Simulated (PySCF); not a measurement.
C₅H₈.
SMILES with atom numbers: `[CH2:1]=[CH:2]/[CH:3]=[CH:4]/[CH3:5]` (hydrogens: H6, H7 on C1; H8 on C2; H9 on C3; H10 on C4; H11, H12, H13 on C5)

Cartesian coordinates in Å at the PBE0-D3(BJ)/def2-TZVP level; atoms count from 1:
```
atom  x, y, z in Å
C1    -2.592    0.444    0.508
C2    -1.530   -0.165   -0.021
C3    -0.156    0.177    0.277
C4     0.900   -0.441   -0.256
C5     2.320   -0.110    0.035
H6    -3.600    0.145    0.249
H7    -2.481    1.259    1.215
H8    -1.681   -0.979   -0.728
H9     0.004    0.992    0.981
H10    0.721   -1.253   -0.959
H11    2.401    0.729    0.729
H12    2.843   -0.967    0.470
H13    2.860    0.150   -0.882
```

Linear response at PBE0/aug-cc-pVTZ (PySCF, frozen core in the response, non-relativistic). Geometry: PBE0-D3(BJ)/def2-TZVP, one conformer, isolated molecule.

Static isotropic polarisability: 71.39 au (10.58 Å³), principal values 46.1, 56.8, 111.3 au.

What is the polarisability at 1064 nm and at the sodium D line?

72.58 au at 1064 nm (+1.7 %), 75.61 au at 589.3 nm (+5.9 %). The rise at 589.3 nm is 3.54 times that at 1064 nm; a pure ω² law gives 3.26. The lowest singlet lies at 221 nm, shorter than both wavelengths.

What is the isotropic C6 coefficient between two such molecules, C6 = (3/π)∫α(iω)² dω?

1729 au (Eh·bohr⁶) by a ten-point quadrature over imaginary frequencies, which is 1030 eV·Å⁶ or 99.7 J·nm⁶/mol.

Which effective excitation energy ω̄ makes London's formula C6 = (3/4)α²ω̄ exact here?

ω̄ = 4·C6/(3α²) = 0.452 Eh = 12.3 eV. A one-pole form α(ω) = α/(1 − ω²/ω̄²) fitted to the 1064 nm value gives 9.1 eV.

What molar refraction at the D line follows from R = (4π/3)·N_A·α′, with α′ the polarisability volume?

α′ = 11.20 Å³ gives R = 28.26 cm³/mol, for isolated, non-vibrating species.

How anisotropic is the static polarisability, by Δα² = ½[(α1 − α2)² + (α2 − α3)² + (α3 − α1)²]?

Δα = 60.6 au, or 0.85 of the isotropic value.

How many electrons N does the Slater–Kirkwood formula C6 = (3/4)·√N·α^(3/2) need to give this C6?

N = (4·C6/3)²/α³ = 14.6; the species has 38 electrons in all.

The lowest 10 singlets have (eV, f): 5.62, 0.004; 5.63, 0.762; 5.84, 0.000; 5.93, 0.008; 6.46, 0.017; 6.53, 0.001; 6.56, 0.011; 6.66, 0.000; 7.15, 0.000; 7.26, 0.006. What share of the static polarisability do they carry in the sum over states α = Σ f/ω²?

18.66 au, 26.1 % of α; the largest term, 17.79 au, is that of the state at 5.63 eV. Their oscillator strengths add up to 0.81. Higher states carry the rest.

The TDDFT PBE0/aug-cc-pVTZ run behind this (13 atoms in its input) needed 2.3 min on 2 threads of Intel Xeon at 2.5 GHz, with a peak memory of 1.8 GiB. The host was shared with other jobs, which can slow a run.
